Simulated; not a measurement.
`CCC(C)(C)O` + `N=CS` → `CSC=N` + `CCC(C)O`  (substitution at a C–C bond)

Isolated molecules relaxed with PBE0-D4/def2-TZVP; ΔE leaves out vibrations. CCSD(T)/CBS adds triple-zeta CCSD(T) − MP2 to the extrapolated MP2 energy (def2 sets, frozen cores). This one scheme is used for every species. DFT in def2-TZVPP. B3LYP here is the variant with VWN-RPA as its local correlation; programs differ in this. Each species was taken in one conformer, which may not be the lowest.

`CCC(C)(C)O`:

```xyz
18

C     0.584    1.285   -1.388
C    -0.060    1.212   -0.015
C    -0.252   -0.190    0.557
C    -1.185   -1.028   -0.306
C     1.077   -0.904    0.760
O    -0.863    0.040    1.826
H     0.677    2.324   -1.708
H    -0.008    0.765   -2.145
H     1.587    0.853   -1.393
H     0.537    1.776    0.709
H    -1.045    1.689   -0.037
H    -2.142   -0.517   -0.436
H    -1.375   -1.996    0.168
H    -0.758   -1.227   -1.291
H     0.919   -1.870    1.250
H     1.736   -0.304    1.392
H     1.583   -1.098   -0.188
H    -1.013   -0.813    2.244
```

`N=CS`:

Cartesian coordinates in Å:
```
N -0.672 -0.705 -0.465
C -0.181 0.165 0.306
S 1.437 0.800 0.134
H -1.625 -0.935 -0.189
H -0.694 0.621 1.160
H 1.735 0.055 -0.946
```

`CSC=N`:

Z-matrix (Å, degrees):
```
C
S 1 1.793
H 1 1.090 2 106.6
H 1 1.089 2 110.2 3 -119.7
H 1 1.089 2 110.2 3 119.7
C 2 1.737 1 100.4 3 179.8
N 6 1.265 2 123.6 1 -0.0
H 6 1.096 2 111.0 1 180.0
H 7 1.017 6 110.8 2 -180.0
```

`CCC(C)O`:

Z-matrix (Å, degrees):
```
C
C 1 1.519
H 1 1.094 2 111.8
H 1 1.092 2 111.3 3 119.1
H 1 1.094 2 111.3 3 -120.9
C 2 1.522 1 113.7 3 64.4
H 2 1.096 1 110.1 3 -57.3
H 2 1.095 1 109.5 3 -174.5
O 6 1.419 2 111.8 1 -60.8
C 6 1.511 2 112.1 1 179.6
H 6 1.103 2 108.2 1 59.5
H 9 0.960 6 108.4 2 60.8
H 10 1.093 6 110.1 2 60.7
H 10 1.092 6 110.7 2 -59.4
H 10 1.091 6 110.5 2 -179.9
```

```tsv
species	B3LYP-D4 energy (Eh)
`CCC(C)(C)O`	-273.12674
`N=CS`	-492.91084
`CSC=N`	-532.24733
`CCC(C)O`	-233.79023
```

Question: Work out ΔE.

Answer: ΔE = (-532.24733) + (-233.79023) − (-273.12674) − (-492.91084) = 0.00002 Eh = +0.1 kJ/mol. CCSD(T)/CBS gives +5.7 kJ/mol.

Largest T1 diagnostic among the species: 0.014.

The D4 term adds +5.0 kJ/mol with B3LYP and +3.0 kJ/mol with PBE0; it sums over pairs of atoms, weighted by their polarisabilities, and B3LYP, whose exchange is more repulsive, gets the larger term. In def2-TZVPP, CCSD(T) changes the Hartree–Fock value by +10.3 kJ/mol (the triples alone add +0.2 kJ/mol) and MP2 changes it by +8.8 kJ/mol.

Wall-clock times of runs on species here (6 to 18 atoms): PBE0-D4/def2-TZVPP single point (4 runs), 1.2 to 2.5 s each on 2 to 4 threads, plus one NVIDIA H100 GPU for one of the runs; B3LYP-D4/def2-TZVPP single point (4 runs), 1.6 to 3.6 s each on 2 to 4 threads, plus one NVIDIA H100 GPU for one of the runs; PBE0-D4/def2-TZVP relaxation (4 runs), 8.5 to 23 s each on 2 to 4 threads, plus one NVIDIA H100 GPU for one of the runs; CCSD(T)/def2-TZVPP single point (4 runs), 9 s to 2.8 min each on 2 to 4 threads, plus one NVIDIA H100 GPU for one of the runs; PBE0-D4/def2-TZVP vibrational analysis (2 runs), 1.7 to 2.1 min each on 2 to 4 threads. They ran on various AMD EPYC, Arm Neoverse and Intel Xeon processors. The hosts and some GPUs were shared, so the times are rough. The program was a development build.
